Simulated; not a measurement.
Input file:

```yaml
crystal:
  periodic: [false, false, false]
  atoms:
    - {symbol: B, position_ang: [-0.037075, -1.334376, 1.127059]}
    - {symbol: S, position_ang: [0.018717, 0.302176, 1.528439]}
    - {symbol: Ga, position_ang: [-0.021579, 0.071174, -0.855613]}
    - {symbol: H, position_ang: [1.294958, -0.224018, -1.526018]}
basis:
  gaussian: {orbitals: cc-pVDZ}
magnetization: {spin_polarized: true, initial_magnetization: 3}
correlation: {method: mp2, electrons: outside_noble_gas}
accuracy: high
scf: {lower_state_search: light}
output: {forces: true}
```

```sh
$ dft run in.yaml --threads 1 --pin off --events-out ev --progress --plain --max-ram 2393MiB
```

Output:

```
1416 factors; integrals over basis functions are off by at most 4.4e-9 eV
mean field evaluation 1: about -63833.6411 eV, gradient 9.7e0 eV
mean field evaluation 2: about -63833.6912 eV, gradient 9.7e0 eV
mean field evaluation 4: about -63835.4630 eV, gradient 3.0e0 eV
mean field evaluation 8: about -63835.7137 eV, gradient 3.3e-1 eV
mean field evaluation 16: about -63835.7205 eV, gradient 1.5e-6 eV
mean field -63835.72048602 eV, -2345.9194584557 hartree, gradient 4.2e-8 eV, S^2 3.778554; 2 other end points of the search recorded, 0 dependent functions left out
20 core orbitals not correlated: weight in the atoms' cores, before any rotation towards them, 0.996 or more for the frozen orbitals, at most 0.005 for the correlated occupied ones
reference -63835.72048602 eV, -2345.9194584557 hartree; 8, 5 occupied and 36, 39 virtual orbitals, 1416 factors
second order -6.09662929 eV of doubles, -0.00000000 eV of singles
the calculation of the forces begins
Total energy: -63841.81711531 eV, -2346.1435054496 hartree
Atom 0 at    -0.037075    -1.334376     1.127059 Å, force    -0.132216    -1.132984    -0.399217 eV/Å
Atom 1 at     0.018717     0.302176     1.528439 Å, force     0.163893     1.241788     0.420711 eV/Å
Atom 2 at    -0.021579     0.071174    -0.855613 Å, force    -1.308047     0.058813     0.548362 eV/Å
Atom 3 at     1.294958    -0.224018    -1.526018 Å, force     1.276370    -0.167617    -0.569855 eV/Å
Dipole moment:    -0.034645     0.011710    -0.072319 e Å
```

Forces (eV/Å):
```
B   -0.132 -1.133 -0.399
S    0.164  1.242  0.421
Ga  -1.308  0.059  0.548
H    1.276 -0.168 -0.570
```

Ran on 1 thread of AMD EPYC 7B13, shared host: 7.5 s wall, 0.23 GiB peak host memory.
